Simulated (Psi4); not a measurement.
# CHClO (SMILES O=CCl) at 3 levels

Wanted: a comparison of 3 runs (M06-2X/6-31G, B3LYP/6-31G*, BLYP/def2-TZVP) of CHClO. 

The results are computed with Psi4 1.11.

1 further run of the same task is left out (set aside as unsound or not needed).

## 1. The molecule

CHClO: 4 atoms, total charge 0, spin state singlet. SMILES: `O=CCl`. Geometry: relaxed at GFN2-xTB.

Bond lengths: O1–C2 1.180 Å, C2–Cl3 1.737 Å, C2–H4 1.096 Å. Angles: O1–C2–Cl3 123.2°, O1–C2–H4 126.3°, Cl3–C2–H4 110.5°.

## 2. The energy at M06-2X/6-31G (run 1)

Input file input.in:

```
memory 1600 MB

molecule system {
  0 1
  O     -0.923480     0.247020     0.870470
  C     -0.159410     0.075880    -0.012440
  Cl     1.389520    -0.680720     0.203440
  H     -0.306630     0.357830    -1.061480
  units angstrom
  symmetry c1
}

set {
  reference            rks
  puream               true
  e_convergence        1e-09
  d_convergence        1e-08
  scf_type             pk
  dft_radial_points    99
  dft_spherical_points 590
}

e_tot, wfn = energy("m06-2x/6-31G", return_wfn=True)
```

Command:

```
$ psi4 -n 1 input.in input.out
```

input.out:

```text
[...]
  Running in c1 symmetry.
[...]
  Nuclear repulsion =   89.286721163746094
[...]
  Multiplicity = 1
[...]
  Nalpha       = 16
  Nbeta        = 16
[...]
    Number of basis functions: 33
[...]
   @RKS iter   1:  -573.86610065194054   -1.57720e-01   1.43936e-02 ADIIS/DIIS
[...]
   @RKS iter  11:  -573.96343336554889    2.27374e-13   1.67044e-09 DIIS
[...]
  @RKS Final Energy:  -573.96343336554889
   => Energetics <=
    Nuclear Repulsion Energy =             89.2867211637460940
    One-Electron Energy =                -967.0446566186935797
    Two-Electron Energy =                 324.0555342824177387
    DFT Exchange-Correlation Energy =     -20.2610321930191297
    Empirical Dispersion Energy =           0.0000000000000000
    VV10 Nonlocal Energy =                  0.0000000000000000
    Total Energy =                       -573.9634333655488945
[...]
 Multipole Moments:
 ------------------------------------------------------------------------------------
     Multipole            Electronic (a.u.)      Nuclear  (a.u.)        Total (a.u.)
 ------------------------------------------------------------------------------------
 L = 1.  Multiply by 2.5417464519 to convert [e a0] to [Debye]
 Dipole X            :          1.6108078           -1.5771637            0.0336441
 Dipole Y            :         -0.8148810            0.9675918            0.1527108
 Dipole Z            :          0.3619759           -1.1854735           -0.8234977
 Magnitude           :                                                    0.8382129
[...]
```

Run time: 8.7 s. Hardware: 1 thread of Intel Xeon Platinum 8488C (Sapphire Rapids), shared host; peak memory 0.68 GiB.

## 3. Energy and forces at B3LYP/6-31G(d) (Cartesian functions) (run 2)

Input file job.dat:

```
memory 1.6 GB

molecule geom {
  O     -0.923480     0.247020     0.870470
  C     -0.159410     0.075880    -0.012440
  Cl     1.389520    -0.680720     0.203440
  H     -0.306630     0.357830    -1.061480
  symmetry c1
}

set globals {
  puream false
  e_convergence 1e-09
  d_convergence 1e-08
  scf_type pk
  dft_radial_points 99
  dft_spherical_points 590
}

e_tot, wfn = gradient("b3lyp/6-31G*", return_wfn=True)
oeprop(wfn, "MAYER_INDICES", "WIBERG_LOWDIN_INDICES", "MULLIKEN_CHARGES")
```

Command:

```
$ psi4 job.dat job.out -n 1
```

job.out:

```text
[...]
  Running in c1 symmetry.
[...]
  Nuclear repulsion =   89.286721163746094
[...]
  Multiplicity = 1
[...]
  Nalpha       = 16
  Nbeta        = 16
[...]
    Number of basis functions: 51
[...]
   @RKS iter   1:  -573.99989251594695   -1.35876e-01   1.05337e-02 ADIIS/DIIS
[...]
   @RKS iter  11:  -574.11566413210949   -6.82121e-13   4.50215e-09 DIIS
[...]
  @RKS Final Energy:  -574.11566413210949
   => Energetics <=
    Nuclear Repulsion Energy =             89.2867211637460940
    One-Electron Energy =                -967.5281816653060787
    Two-Electron Energy =                 338.4808002569827181
    DFT Exchange-Correlation Energy =     -34.3550038875321349
    Empirical Dispersion Energy =           0.0000000000000000
    VV10 Nonlocal Energy =                  0.0000000000000000
    Total Energy =                       -574.1156641321094867
[...]
  -Total Gradient:
     Atom            X                  Y                   Z
    ------   -----------------  -----------------  -----------------
       1        0.014847930184    -0.004094417193    -0.013400818838
       2        0.004978570077    -0.004827668004     0.012441633492
       3       -0.020537800373     0.009708698292    -0.001283635449
       4        0.000715055260    -0.000789635433     0.002249155148
[...]
  Mulliken Charges: (a.u.)
   Center  Symbol    Alpha    Beta     Spin     Total
       1     O     4.14570  4.14570  0.00000 -0.29140
       2     C     2.94226  2.94226  0.00000  0.11548
       3    CL     8.50492  8.50492  0.00000 -0.00985
       4     H     0.40712  0.40712  0.00000  0.18577
   Total alpha = 16.00000, Total beta = 16.00000, Total charge = -0.00000
  Mayer Bond Indices:
[...]
```

It took 11 s on 1 thread of Intel Xeon Platinum 8488C (Sapphire Rapids), shared host; peak memory 0.52 GiB.

## 4. A single-point energy at BLYP/def2-TZVP (run 3)

Input file input.inp:

```
memory 1600 MB

molecule system {
  O     -0.923480     0.247020     0.870470
  C     -0.159410     0.075880    -0.012440
  Cl     1.389520    -0.680720     0.203440
  H     -0.306630     0.357830    -1.061480
  symmetry c1
}

set basis def2-TZVP
set puream true
set e_convergence 1e-09
set d_convergence 1e-08
set scf_type pk
set dft_radial_points 99
set dft_spherical_points 590

E, wfn = energy('blyp', return_wfn=True)
oeprop(wfn, 'WIBERG_LOWDIN_INDICES', 'MULLIKEN_CHARGES', 'DIPOLE', title='BLYP')
print_variables()
```

Command:

```
$ psi4 input.inp input.out -n 1
```

input.out:

```text
[...]
  Running in c1 symmetry.
[...]
  Nuclear repulsion =   89.286721163746094
[...]
  Multiplicity = 1
[...]
  Nalpha       = 16
  Nbeta        = 16
[...]
    Number of basis functions: 105
[...]
   @RKS iter   1:  -573.90356898173684    1.59853e-02   7.77142e-03 DIIS/ADIIS
[...]
   @RKS iter  12:  -574.16637909538724   -4.03588e-11   9.70439e-09 DIIS
[...]
  @RKS Final Energy:  -574.16637909538724
   => Energetics <=
    Nuclear Repulsion Energy =             89.2867211637460940
    One-Electron Energy =                -967.7263413944316426
    Two-Electron Energy =                 346.8705105127830279
    DFT Exchange-Correlation Energy =     -42.5972693774846221
    Empirical Dispersion Energy =           0.0000000000000000
    VV10 Nonlocal Energy =                  0.0000000000000000
    Total Energy =                       -574.1663790953872422
[...]
 Multipole Moments:
 ------------------------------------------------------------------------------------
     Multipole            Electronic (a.u.)      Nuclear  (a.u.)        Total (a.u.)
 ------------------------------------------------------------------------------------
 L = 1.  Multiply by 2.5417464519 to convert [e a0] to [Debye]
 Dipole X            :          1.7376929           -1.5771637            0.1605291
 Dipole Y            :         -0.9027029            0.9675918            0.0648890
 Dipole Z            :          0.5061970           -1.1854735           -0.6792766
 Magnitude           :                                                    0.7009970
[...]
```

Run time: 15 s. Hardware: 1 thread of Intel Xeon Platinum 8488C (Sapphire Rapids), shared host; peak memory 0.65 GiB.

## 5. All runs side by side

```
run                               level      task  Cartesian functions  energy (Eh)  dipole moment (D)  HOMO energy (eV)  LUMO energy (eV)  wall time
  1                        M06-2X/6-31G    energy                   no  -573.963433               2.13            -10.41             -0.33      8.7 s
  2  B3LYP/6-31G* (Cartesian functions)  gradient                  yes  -574.115664               1.83             -8.46             -1.41       11 s
  3                      BLYP/def2-TZVP    energy                   no  -574.166379               1.78             -7.24             -2.50       15 s
```

## 6. What came out

| quantity | value |
| --- | --- |
| run 3: total energy | -574.16638 Eh |
| run 3: dipole moment | 1.78 D |
| run 3: HOMO energy | -7.24 eV |
| run 3: LUMO energy | -2.50 eV |
| run 3: HOMO–LUMO gap | 4.74 eV |

**Reading.** The dipole moment (its size) runs from 1.78 D (BLYP/def2-TZVP) to 2.13 D (M06-2X/6-31G). The two ends differ in method and basis. The HOMO–LUMO gap runs from 4.74 eV (BLYP/def2-TZVP) to 10.08 eV (M06-2X/6-31G). Totals of different functionals can't be ranked against each other. All runs together took 35 s, the longest 15 s.
